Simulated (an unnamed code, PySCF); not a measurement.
Reaction (SMILES): CCN [ethanamine] → [CH2]C + [NH2] (NH2) (the C-N bond at the site shown breaks; other sites are not compared here)
Structures are relaxed separately at B3LYP-D3(BJ)/def2-TZVP in the unnamed code, one conformer each, not searched for the lowest.

Wanted: bond dissociation energy (enthalpy at 298 K, with B3LYP-D3(BJ) rigid-rotor harmonic-oscillator terms from PySCF), in kcal/mol. Valence correlation only, unless marked. UHF or UKS for open shells. No spin-orbit coupling. No relativistic terms. Basis-set limits of correlation are two-point, X^-3; Hartree-Fock from the larger set. The bracket is a focal-point correction in the basis named.

From measured enthalpies of formation at 298 K: 85.3 kcal/mol (CCN -11.3, G2/97 table; [CH2]C 28.9, G2/97 table; [NH2] (NH2) 45.1, G2/97 table). It holds spin-orbit effects, and any other conformers, which the calculations lack, and core correlation, which the frozen-core levels lack. This is an older compilation, not checked against later work.

| level | program | bond dissociation energy (kcal/mol) | error against measurement |
|---|---|---|---|
| HF/6-31G* | unnamed code | 51.5 | -33.8 |
| PBE-D4/def2-TZVPD | unnamed code + dftd4 | 84.9 | -0.4 |
| r2SCAN-D4/def2-TZVPD | unnamed code + dftd4 | 76.9 | -8.4 |
| B3LYP-D3(BJ)/def2-TZVPD | unnamed code + dftd3 | 80.1 | -5.2 |
| M06-2X/def2-TZVPD | PySCF | 86.3 | 1.0 |
| CAM-B3LYP-D4/def2-TZVPD | unnamed code + dftd4 | 82.0 | -3.3 |
| B2GP-PLYP/def2-TZVPD | unnamed code | 82.2 | -3.1 |
| B2PLYP/def2-TZVPD | unnamed code | 81.2 | -4.1 |
| RPA@PBE/cc-pVTZ | unnamed code | 79.9 | -5.4 |
| MP2/cc-pVDZ | unnamed code | 86.3 | 1.0 |
| SCS-MP2/aug-cc-pVDZ | unnamed code | 84.0 | -1.3 |
| SCS-MP2/cc-pVTZ | unnamed code | 86.8 | 1.5 |
| CCSD/cc-pVDZ | unnamed code | 78.2 | -7.1 |
| CCSD(T)/cc-pVDZ | PySCF | 80.4 | -4.9 |
| RI-MP2/CBS(aug-cc-pVTZ,aug-cc-pVQZ)+[CCSD(T)-MP2]/aug-cc-pVTZ | unnamed code | 85.3 | 0.0 |
